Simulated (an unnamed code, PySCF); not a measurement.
System: sum formula SiNH2Cl2, charge 0, multiplicity 2. It need not be the lowest isomer of its formula. SMILES: N[Si](Cl)Cl
Coordinates optimised at B3LYP-D3(BJ)/def2-TZVP (unnamed code):
```xyz
6

Si     0.1932    -0.3752    -0.4156
Cl    -0.5700    -1.0797     1.3825
Cl    -0.6406     1.4536    -0.9373
N      1.8643    -0.1084    -0.1752
H      2.4300    -0.7919     0.3052
H      2.3954     0.4467    -0.8290
```
Charge 0, spin multiplicity 2.


Quantity: enthalpy of formation at 298 K (from the atomisation energy, B3LYP-D3(BJ)/def2-TZVP harmonic zero-point and thermal terms from the unnamed code, and the atoms' enthalpies of formation in the G2/97 table, which holds older values for B and Si; no spin-orbit terms, and no core term in the frozen-core levels), in kcal/mol. Valence correlation only, unless marked. Open shells are spin-unrestricted. No spin-orbit coupling. No relativistic terms. The coupled-cluster limit lacks core correlation, which all-electron functionals hold. Basis-set limits of correlation are two-point, X^-3; Hartree-Fock from the larger set. The bracket is a focal-point correction in the basis named.

```csv
level,program,enthalpy of formation at 298 K (kcal/mol)
revPBE-D4/def2-TZVPD,unnamed code + dftd4,-63.2
TPSSh-D4/def2-TZVPD,PySCF + dftd4,-65.4
r2SCAN0/def2-TZVPD,unnamed code,-56.6
LC-wPBE-D3(BJ)/def2-TZVPD,unnamed code + dftd3,-62.7
```

What does RI-MP2/CBS(cc-pV(T+d)Z,cc-pV(Q+d)Z)+[CCSD(T)-MP2]/cc-pV(T+d)Z (unnamed code) give?

-62.6 kcal/mol
